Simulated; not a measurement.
System: trigonal Se. Method: PBEsol-D3(BJ) (PAW).

Run with plane-wave cutoff 520 eV, 12×12×8 k mesh (along the axes of the cell as run), Fermi–Dirac smearing 0.01 eV, scalar-relativistic PAW data made under PBE.

Properties against volume:

Shape and atoms are relaxed at each volume.

```csv
V (Å³/atom),P (GPa),direct gap at Γ (eV),smallest gap on the k mesh (eV),c (Å)
21.482,1.77,2.264,0.085,5.146
21.929,0.82,2.189,0.141,5.143
22.377,-0.01,2.125,0.199,5.141
22.824,-0.69,2.073,0.260,5.137
23.272,-1.25,2.033,0.324,5.132
```

The fundamental gap (0.20 eV at the equilibrium volume, with added k points) lies elsewhere than Γ–Γ.

Note: the bulk modulus comes from volumes at which shape and atoms were relaxed.

Spin–orbit coupling is not included.
